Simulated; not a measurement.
Two isomers of C4H5N: A = `CC1=CC=N1`, B = `N#CC1CC1`.

Gas-phase electronic energies from the program, PBE0-D4/def2-TZVP geometries. CCSD(T)/CBS adds triple-zeta CCSD(T) − MP2 to the extrapolated MP2 energy (def2 sets, frozen cores). This one scheme is used for every species. Functionals use def2-TZVPP.

Problem. Which isomer does CCSD(T)/CBS put lower? Give the gap. (Best estimate.)

Solution. The program gave: B, by 220.4 kJ/mol.

Problem. Give E(B) − E(A) in kJ/mol with CCSD/def2-TZVPP, HF/def2-TZVPP, B2PLYP, BLYP-D4, CCSD(T)/def2-SVP, LDA (SPW92), r2SCAN-D4. (An estimate is asked.)

Solution. The program gave: CCSD/def2-TZVPP -235.7, HF/def2-TZVPP -259.3, B2PLYP -236.6, BLYP-D4 -218.6, CCSD(T)/def2-SVP -232.9, LDA (SPW92) -209.2, r2SCAN-D4 -233.7. None reverses the order clearly.

Problem. Does the order hold for the free energy at 298.15 K (harmonic terms from PBE0-D4)? (An estimate is asked.)

Solution. The program gave: Yes: G(B) − G(A) = -213.4 kJ/mol.

Largest T1 diagnostic: 0.019.

Leaving LDA and LC-ωPBE aside and taking each functional with its dispersion term where it has one, the values, not all of them listed here, spread over 25.7 kJ/mol, from BHLYP-D4 to PBE-D4. LDA lies +6.6 kJ/mol from PBE without D4. At CCSD(T), def2-SVP lies −12.5 kJ/mol from the extrapolated value and def2-TZVPP −6.2 kJ/mol.

Wall times of runs on species here (10 atoms): BLYP-D4/def2-TZVPP single point (2 runs), 1.1 to 2.9 s each; PBE0-D4/def2-TZVPP single point (2 runs), 1.5 to 3.4 s each; r2SCAN-D4/def2-TZVPP single point (2 runs), 2.8 to 6.5 s each; PBE0-D4/def2-TZVP vibrational analysis (2 runs), 76 s to 3 min each. They ran on 2 to 4 threads of Arm Neoverse V1 or Arm Neoverse V2. The hosts were shared with other jobs. The program was a development build.
